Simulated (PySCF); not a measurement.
A species of formula C5H6O has this rotational fingerprint, computed with PBE0-D3(BJ)/def2-SVP geometry optimisation, gas phase (PySCF):

| Quantity | Value |
| --- | --- |
| Rotational constants | A = 28701, B = 1343, C = 1283 MHz |
| Dipole components | \|μa\| = 3.85 D, \|μb\| = 0.65 D, \|μc\| = 0.00 D |
| Inertial defect | -0.01 u·Å² |
| κ | -1.00 |

Question: Which candidate fits, each taken in the one conformer that was computed?
A. `[CH2:1]=[CH:2]/[CH:3]=[CH:4]/[CH:5]=[O:6]` with C1–C2–C3–C4 180°, C3–C4–C5–O6 179°
B. `CC1=CC=CO1`
C. `Cc1ccoc1`
D. 2-cyclopenten-1-one, `O=C1C=CCC1`
E. `[CH:1]#[C:2][C:3](=[CH2:4])[CH2:5][OH:6]` with C2–C3–C5–O6 172°, C3–C5–O6–H -66°

Answer: A. It is C=C/C=C/C=O, a near-prolate asymmetric top, point group Cs. The candidates at the same level (rigid rotor, commonest isotopes):

```json
{"SMILES": "O=C1C=CCC1", "A (MHz)": "7466", "B (MHz)": "3597", "C (MHz)": "2503", "μa (D)": "3.62", "μb (D)": "0.17", "μc (D)": "0.00", "Δ (u·Å²)": "-6.25", "point group": "Cs", "rotor": "asymmetric top"}
{"SMILES": "Cc1ccco1", "A (MHz)": "8850", "B (MHz)": "3564", "C (MHz)": "2582", "μa (D)": "0.33", "μb (D)": "0.41", "μc (D)": "0.00", "Δ (u·Å²)": "-3.18", "point group": "Cs", "rotor": "asymmetric top"}
{"SMILES": "C#CC(=C)CO", "A (MHz)": "8106", "B (MHz)": "2260", "C (MHz)": "1801", "μa (D)": "0.52", "μb (D)": "0.03", "μc (D)": "1.14", "Δ (u·Å²)": "-5.35", "point group": "–", "rotor": "asymmetric top"}
{"SMILES": "C=C/C=C/C=O", "A (MHz)": "28701", "B (MHz)": "1343", "C (MHz)": "1283", "μa (D)": "3.85", "μb (D)": "0.65", "μc (D)": "0.00", "Δ (u·Å²)": "-0.01", "point group": "Cs", "rotor": "near-prolate asymmetric top"}
{"SMILES": "Cc1ccoc1", "A (MHz)": "8962", "B (MHz)": "3385", "C (MHz)": "2495", "μa (D)": "0.77", "μb (D)": "0.40", "μc (D)": "0.00", "Δ (u·Å²)": "-3.17", "point group": "Cs", "rotor": "asymmetric top"}
```

`Cc1ccco1` has B 165 % too high; `O=C1C=CCC1` has B 168 % too high; `C#CC(=C)CO` has A 72 % too low; `Cc1ccoc1` has B 152 % too high. In the right answer the mirror of this Cs structure is the ab plane, so μc vanishes by symmetry (the 0.02 D computed is a residue). No structure here is proved a minimum.

Timing: 5 timed runs behind this (PBE0-D3(BJ)/def2-SVP geometry optimisation; inputs of 12 atoms) needed 29 to 86 s of wall time each (median 43 s), on one thread of Arm Neoverse V1 (where recorded). Some hosts were shared, so the times are rough.
